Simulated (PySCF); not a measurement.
Here is a computed PBE0-D3(BJ)/def2-SVP geometry (Å):
```
atom  x, y, z in Å
C1    -1.3927    0.2837    0.5606
C2    -0.4216   -0.7908    0.0991
C3     0.6918   -0.2672   -0.7795
N4     1.5979    0.6881   -0.0563
O5     1.7921    0.4912    1.1209
O6     2.0981    1.5676   -0.7154
H7    -2.2115   -0.1541    1.1496
H8    -1.8418    0.8168   -0.2925
H9    -0.8880    1.0248    1.1988
H10   -0.9517   -1.5642   -0.4811
H11    0.0288   -1.2979    0.9656
H12    0.3360    0.2833   -1.6599
H13    1.3596   -1.0733   -1.1201
```

Neutral, closed shell.

Q: Read off the bonds between heavy atoms and their formal orders.

A: C1–C2 1.52 Å (single); C2–C3 1.51 Å (single); C3–N4 1.50 Å (single); N4–O5 1.21 Å (double); N4–O6 1.21 Å (single). Bonds to hydrogen (Å): C1–H7 1.10; C1–H8 1.10; C1–H9 1.10; C2–H10 1.10; C2–H11 1.10; C3–H12 1.10; C3–H13 1.10. The orders are those of one drawing; other resonance forms can be drawn.

Q: Which species is it?

A: `CCC[N+](=O)[O-]`, C3H7NO2.

Q: Name the point group.

A: C1 (no symmetry element, even within 0.4 Å).

Q: Describe the place of each heavy atom.

A: C1: methyl carbon; C2: chain CH2 carbon; C3: sp3 carbon bound to nitrogen; N4: nitro nitrogen; O5/O6: nitro oxygen.

Q: What is the arrangement about C1?

A: It has 4 neighbours (C2, H7, H8, H9) and is tetrahedral (angles from 107.4° to 111.6°).

Q: What is the arrangement about C2?

A: It has 4 neighbours (C1, C3, H10, H11) and is distorted tetrahedral (angles from 106.7° to 113.7°).

The PBE0-D3(BJ)/def2-SVP geometry optimisation behind this (13 atoms in its input) needed 82 s (wall time) on one thread of Arm Neoverse V1, with a peak memory of 0.52 GiB. The host was shared with other jobs.
